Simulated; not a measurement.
## Loss of HF: C2H2F4 → C2HF3 + HF

Species: C2H2F4 (1,1,2,2-tetrafluoroethane) `FC(F)C(F)F`, singlet; C2HF3 `FC=C(F)F`, singlet; HF (hydrogen fluoride), singlet. This is a balance of energies; it says nothing on the path, which may need atoms to shift.

Shapes, held fixed at every level: PBE0-D4/def2-TZVP. Flexible molecules stand in one conformer, not always the lowest. Programs: an electronic-structure code. The zero-point and thermal change to 298 K, harmonic and unscaled (PBE0-D4/def2-TZVP), is -12.6 kJ/mol.

| level | kind | ΔH(298 K) (kJ/mol) | less CCSD(T)/CBS estimate |
| --- | --- | --- | --- |
| HF/def2-TZVPP | Hartree–Fock | +122.0 | +16.1 |
| SPW92/def2-TZVPP | LDA | +129.6 | +23.7 |
| PBE0-D4/def2-TZVPP | global hybrid | +115.0 | +9.1 |
| MP2/def2-SVP | perturbation theory | +129.4 | +23.5 |
| CCSD/def2-SVP | coupled cluster or CI | +131.0 | +25.1 |
| CCSD(T)/def2-TZVPP | coupled cluster or CI | +109.8 | +3.9 |
| CCSD/def2-TZVPP | coupled cluster or CI | +112.7 | +6.8 |
| CCSD(T)/CBS estimate | coupled cluster or CI | +105.9 | 0.0 |

The highest level, CCSD(T)/CBS estimate, gives ΔH(298 K) = +105.9 kJ/mol; the levels span +105.9 to +131.0. The column of differences is taken from that level and isn't an error. No measured value is set beside it here. The CBS estimate extrapolates MP2 from def2-TZVPP and def2-QZVPP and adds CCSD(T) − MP2 in the triple-zeta set, cores frozen. CCSD(T)/CBS estimate lies outside the range of all other levels here, so it shouldn't be taken on trust.

Run times: 15 of the runs behind this (inputs of 2 to 8 atoms) took 0.15 s to 2.3 min of wall time each (median 1.4 s), on 2 to 4 threads of Arm Neoverse V2 (where recorded). Of these: PBE0-D4/def2-TZVPP single point (3 runs), 0.15 to 1.9 s each; PBE0-D4/def2-TZVP vibrational analysis (3 runs), 1.2 to 78 s each. This isn't a like-for-like benchmark. Some hosts were shared, so the times are rough. The program was a development build.
